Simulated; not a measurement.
Input for the program: R-CCSD(T)/cc-pVTZ on C2H6 (SMILES CC), a point of a bond scan (R = 1.526 Å).

Input:
```yaml
crystal:
  periodic: [false, false, false]
  atoms:
    - {symbol: C, position_ang: [-0.75865626, 0.08123672, -0.01306026]}
    - {symbol: C, position_ang: [0.75865626, -0.08123672, 0.01306026]}
    - {symbol: H, position_ang: [-1.21870224, -0.60097645, -0.73077537]}
    - {symbol: H, position_ang: [-1.04441455, 1.09685832, -0.29417772]}
    - {symbol: H, position_ang: [-1.19697452, -0.12537619, 0.96538764]}
    - {symbol: H, position_ang: [1.04441455, -1.09685832, 0.29417772]}
    - {symbol: H, position_ang: [1.21870224, 0.60097645, 0.73077537]}
    - {symbol: H, position_ang: [1.19697452, 0.12537619, -0.96538764]}
basis:
  gaussian:
    orbitals: cc-pVTZ
    pivot_positions_ang: [[-0.75865626, 0.08123672, -0.01306026], [0.75865626, -0.08123672, 0.01306026], [-1.21870224, -0.60097645, -0.73077537], [-1.04441455, 1.09685832, -0.29417772], [-1.19697452, -0.12537619, 0.96538764], [1.04441455, -1.09685832, 0.29417772], [1.21870224, 0.60097645, 0.73077537], [1.19697452, 0.12537619, -0.96538764]]
magnetization: {spin_polarized: false}
correlation: {method: ccsd_t, electrons: outside_noble_gas}
scf: {lower_state_search: off}
output: {orbitals: {seedname: ./end}}
```

Program output:

```
WARN dft: RAYON_NUM_THREADS=1 ignored (pool sized by the plan → 1); use --threads N
Functional definition: HF
these checks for a lower state are left out or cut short: stability, starts, cluster_reference, orbital_swaps, neighbouring_geometries, increment
integrals: 0.31 GiB planned
933 factors; integrals over basis functions are off by at most 2.1e-4 eV
mean field: 0.28 GiB planned
mean field evaluation 1: about -2154.9396 eV, gradient 2.7e1 eV
mean field evaluation 2: about -2154.9395 eV, gradient 2.7e1 eV
mean field evaluation 4: about -2156.7475 eV, gradient 2.3e0 eV
mean field evaluation 8: about -2156.7689 eV, gradient 8.6e-4 eV
mean field -2156.76887544 eV, -79.2597942620 hartree, gradient 1.3e-6 eV, S^2 0.000000; 0 other end points of the search recorded, 0 dependent functions left out
2 core orbitals not correlated
reference -2156.76887544 eV, -79.2597942620 hartree; 7, 7 occupied and 135, 135 virtual orbitals, 933 factors
second order -10.06984456 eV of doubles, -0.00000000 eV of singles
coupled cluster: 0.59 GiB planned
cycle   1  -10.63325447 eV  change   -5.6e-1 eV  update   5.7e-2
cycle   2  -10.88828124 eV  change   -2.6e-1 eV  update   1.6e-2
cycle   3  -10.91636839 eV  change   -2.8e-2 eV  update   5.0e-3
cycle   4  -10.91633317 eV  change    3.5e-5 eV  update   1.2e-3
cycle   5  -10.91649383 eV  change   -1.6e-4 eV  update   2.6e-4
cycle   6  -10.91652575 eV  change   -3.2e-5 eV  update   7.2e-5
cycle   7  -10.91653127 eV  change   -5.5e-6 eV  update   1.7e-5
perturbative correction -0.36653357 eV, -0.0134698604 hartree
Total energy: -2168.05194028 eV, -79.6744392469 hartree
Checks for a lower state left out: stability, starts, cluster_reference, orbital_swaps, neighbouring_geometries, increment
```

Self-consistency was reached.

Cost: around 12 core-seconds (rough).
